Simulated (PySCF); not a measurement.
Geometries of 3 isomers of C4H5O2 (doublet state), from PBE0-D3(BJ)/def2-SVP geometry optimisation, gas phase in PySCF 2.14.0. One conformer each, no zero-point energy, no frequencies.

Task: Which is lowest in electronic energy at this level?
A.
```xyz
11
angstrom
O      2.267    0.280    0.774
C      1.146    0.260    0.293
C      0.585    1.138   -0.684
O     -0.668    0.855   -1.011
C     -1.124   -0.299   -0.267
C      0.029   -0.737    0.625
H      1.050    1.990   -1.179
H     -2.021    0.014    0.288
H     -1.425   -1.056   -1.006
H     -0.204   -0.681    1.699
H      0.377   -1.759    0.417
```
B.
```xyz
11
angstrom
O     -2.215   -0.608    0.606
C     -1.082   -0.284    0.294
C      0.110   -1.089    0.301
C      1.246   -0.271   -0.160
O      0.749    1.029   -0.397
C     -0.641    1.089   -0.200
H      0.150   -2.138    0.596
H      2.064   -0.235    0.589
H      1.702   -0.689   -1.084
H     -0.902    1.865    0.542
H     -1.171    1.336   -1.140
```
C.
```xyz
11
angstrom
O      0.067    2.144   -0.550
C     -0.004    0.982   -0.261
C      1.137    0.034    0.073
C      0.434   -1.268    0.206
O     -0.921   -1.108    0.296
C     -1.287    0.169   -0.161
H      1.906    0.074   -0.717
H      1.631    0.394    1.000
H      0.810   -2.171    0.688
H     -2.001    0.637    0.534
H     -1.763    0.117   -1.158
```

Result: A. That is `O=C1[CH]OCC1` [radical], 12.4 kcal/mol below the next.

```csv
SMILES,atoms numbered as above,E (Eh),relative (kcal/mol),relative (kJ/mol),dipole (D),⟨S²⟩
O=C1[CH]OCC1,[O:1]=[C:2]1[CH:3][O:4][CH2:5][CH2:6]1,-305.26833,0.0,0.0,3.25,0.761
O=C1[CH]COC1,[O:1]=[C:2]1[CH:3][CH2:4][O:5][CH2:6]1,-305.24854,12.4,51.9,2.42,0.766
O=C1C[CH]OC1,[O:1]=[C:2]1[CH2:3][CH:4][O:5][CH2:6]1,-305.24608,14.0,58.4,1.21,0.754
```

Time and hardware: 3 timed runs behind this (PBE0-D3(BJ)/def2-SVP geometry optimisation; inputs of 11 atoms) took 22 to 43 s of wall time each, on one thread (processor not recorded).
